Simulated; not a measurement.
Spin states of ammonia, started from a rough parent molecule geometry. Each multiplicity (1, 3) was relaxed separately from this start (or a copy with other small noise):

```xyz
4

N      0.0194     0.0078     0.2348
H     -0.5961    -0.7799    -0.0801
H     -0.3429     0.8962    -0.0604
H      0.9196    -0.1242    -0.0942
```

Charge 0. Energies are electronic, without zero-point terms. Runs at multiplicity 5 are not shown (unconverged, doubtful or too high), so this orders the listed states alone. The multiplicity alone is fixed; the spatial state is the one that the search reached.

Results with r2SCAN/6-31G* (unrestricted):

```
state    ΔE (kcal/mol)  <S²>  point group                                           bonding                              Hessian
-------  -------------  ----  -----------  ------------------------------------------------  -----------------------------------
singlet            0.0  0.00          C3v                                        same bonds                              minimum
triplet          106.2  2.01           Cs  complex of H2N + H (closest contact N···H 2.2 Å)  minimum of the loosely bound pieces
```

- singlet: Bond lengths (Å): N1–H2 1.019, N1–H3 1.019, N1–H4 1.019; angles (°): H2–N1–H3 105.6, H2–N1–H4 105.6, H3–N1–H4 105.6.
- triplet: Bond lengths (Å): N1–H3 1.032, N1–H4 1.032; angles (°): H3–N1–H4 103.6; closest contact between the pieces: N1···H2 2.21.

triplet: Which piece holds the spin is not read from the run.
triplet: Distances between the pieces and their soft modes are only loosely converged.
